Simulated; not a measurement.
Two structures of C$_{2}$H$_{6}$O$_{3}$, singlet, reached by relaxing down either side of one saddle point (PBE0-D4/def2-TZVP). Energies are electronic, without zero-point energy. Basis: def2-TZVPP and def2-QZVPP; cores frozen in the correlated methods. Extrapolation: Hartree–Fock as exp(−7.88 √X), correlation as X^−2.97. First:

H1  (-0.411, -1.047, -0.297)
O2  (0.147, -1.861, -0.450)
C3  (1.307, -1.468, -0.929)
H4  (1.971, -2.323, -1.118)
O5  (1.632, -0.325, -1.144)
H6  (0.055, 0.756, -0.647)
O7  (-0.824, 0.595, -0.265)
C8  (-0.934, 1.284, 0.966)
H9  (-0.898, 2.367, 0.817)
H10  (-1.900, 1.026, 1.400)
H11  (-0.144, 0.996, 1.668)
(Å)

Second:

H1  (-0.900, -0.411, -0.091)
O2  (0.284, -1.966, -0.370)
C3  (1.268, -1.517, -0.909)
H4  (2.120, -2.141, -1.211)
O5  (1.471, -0.254, -1.211)
H6  (0.669, 0.263, -0.915)
O7  (-0.859, 0.548, -0.241)
C8  (-0.987, 1.223, 0.996)
H9  (-0.864, 2.288, 0.802)
H10  (-1.978, 1.062, 1.433)
H11  (-0.225, 0.906, 1.717)
(Å)

Question: Which bonds change from the first to the second?

Answer: CH₂O₂ ([O][CH][OH]) + CH₄O ([CH3][OH]) → CH₂O₂ ([O][CH][OH]) + CH₄O ([CH3][OH]); bonds formed: H1–O7, O5–H6; bonds broken: H1–O2, H6–O7.

Question: Give the saddle point's structure and its height above each. (Judge from chemistry; the value comes from the calculation.)

Answer: The calculation gives: 13.33 kcal/mol above the first and 13.34 kcal/mol above the second (CCSD(T) at an estimated basis limit (MP2 extrapolated from triple and quadruple zeta, plus CCSD(T) − MP2 in triple zeta)).
```tsv
atom	x (Å)	y (Å)	z (Å)
H1	-0.6177	-0.6515	-0.2243
O2	0.0865	-1.7634	-0.3281
C3	1.1677	-1.3463	-0.8190
H4	1.9543	-2.0866	-1.0195
O5	1.4150	-0.1439	-1.0963
H6	0.2916	0.4569	-0.7498
O7	-0.7620	0.4620	-0.3439
C8	-0.8590	1.1341	0.9056
H9	-0.7679	2.2071	0.7367
H10	-1.8346	0.9239	1.3441
H11	-0.0741	0.8077	1.5945
```

No T1 diagnostic of these runs exceeds 0.016.

Labels in which every atom is bracketed show which atoms are joined, not bond orders.

For scale, one of the runs: CCSD(T)/def2-TZVPP, 239 basis functions, launched by `dft run in.yaml --threads 4 --pin off --events-out ev --progress --plain --max-ram 9574MiB`. Time: 2.4 min of wall clock on 4 CPU threads of a Oxide Virtual Turin-like; the host was shared. Peak host memory: 5 GiB.
